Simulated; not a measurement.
Reaction (isomerisation): `C=C=C=O` → `C1=COC=1`

Isolated molecules relaxed with PBE0-D4/def2-TZVP; ΔE leaves out vibrations. CCSD(T)/CBS adds triple-zeta CCSD(T) − MP2 to the extrapolated MP2 energy (def2 sets, frozen cores).

```tsv
species	CCSD(T)/CBS(def2) energy (Eh)
`C=C=C=O`	-190.43553
`C1=COC=1`	-190.23596
```

Question: Work out ΔE.

Answer: ΔE = (-190.23596) − (-190.43553) = 0.19957 Eh = +5.43 eV.

Largest T1 diagnostic among the species: 0.021, so the coupled-cluster value is less sure than usual.

In def2-TZVPP, CCSD(T) changes the Hartree–Fock value by −0.73 eV (the triples alone add −0.14 eV) and MP2 changes it by −0.81 eV. At CCSD(T), def2-SVP lies +0.35 eV from the extrapolated value and def2-TZVPP +0.04 eV.

Wall times of runs on species here: PBE0-D4/def2-TZVP vibrational analysis (2 runs), 38 s each. They ran on 2 threads of AMD EPYC 7R32 or Arm Neoverse V2. Shared hosts; development build.
